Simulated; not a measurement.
# What a trial cell of AlSi relaxes into

Level of theory: DFT PBE, scalar-relativistic, plane waves, PAW. Cutoff 420 eV, Γ-centred k mesh, Gaussian smearing, no spin polarisation in the final step.

AlSi was placed on the zinc blende structure type (F-43m, No. 216), with Al in place of Zn, Si in place of S, at a guessed volume.

```xyz
2
Lattice="0.0000 2.5567 2.5567 2.5567 0.0000 2.5567 2.5567 2.5567 0.0000" Properties=species:S:1:pos:R:3 pbc="T T T"
Al    0.0000    0.0000    0.0000
Si    3.8351    3.8351    3.8351
```

Steps on the 6×6×6 mesh (2 atoms). 6 of 6 steps are shown, and the free energy counts from the last. Trial steps that were taken back and renewals of the plane-wave basis can be among the rows.

```
step  ΔF (meV/atom) V (Å³/atom) P (GPa)
   1          669.1        16.71    40.83
   2          215.6        19.28    18.18
   3           31.9        21.97     4.94
   4           10.4        23.18     1.02
   5            9.3        23.55     0.02
   6            0.0        23.55     0.39
```

A final relaxation ran on a 16×16×16 mesh. The relaxed crystal, F-43m (No. 216):

Space group F-43m (No. 216). a = 5.738 Å, b = 5.738 Å, c = 5.738 Å, α = 90.00°, β = 90.00°, γ = 90.00°
```csv
atom,site,symmetry,x,y,z
Al,4a,-43m,0.0000,0.0000,0.0000
Si,4c,-43m,0.2500,0.2500,0.2500
```

| Quantity | Value |
| --- | --- |
| Volume per atom | 23.61 Å³ |
| Density | 1.94 g/cm³ |
| Energy over the elements | 0.42 eV/atom |
| Gap on the 16×16×16 mesh | 0 eV (a metal) |

Energies over the elements count from the elements' standard structures at the same level, with no empirical corrections.

The final run used a 16×16×16 mesh on its 2-atom cell and 0.10 eV smearing. For metals, differences of a few meV/atom aren't resolved.

Symmetry constrained the relaxation, so the result can be a saddle point.

Cost: 3 runs of about 0.37 core-minutes in all, on Arm Neoverse V2 (shared hosts).